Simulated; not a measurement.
We consider chalcopyrite AgGaS₂, described by PBEsol (plane waves, PAW).

Run with plane-wave cutoff 520 eV, 8×8×8 k mesh, Fermi–Dirac smearing 0.01 eV, no spin polarisation, scalar-relativistic PAW data made under PBE.

On both sides of the equilibrium volume: at 20.537 Å³/atom the pressure is 1.53 GPa and the direct gap at Γ 0.994 eV; at 21.375 Å³/atom they are -1.37 GPa and 0.867 eV. The fitted bulk modulus is 72.3 GPa.

Question: Work out the volume deformation potential of this gap and its pressure coefficient, in two ways.

Answer: a_V = dE_g/d ln V = (0.867 − 0.994)/ln(21.375/20.537) = -3.18 eV. Since dP = −B d ln V, dE_g/dP = −a_V/B = 44 meV/GPa. Straight from the pressures: (0.994 − 0.867)/(1.53 − (-1.37)) = 44 meV/GPa. At this level and over this range the gap at Γ widens under pressure.

Spin–orbit coupling is not included.

Note: the bulk modulus comes from volumes at which shape and atoms were relaxed.
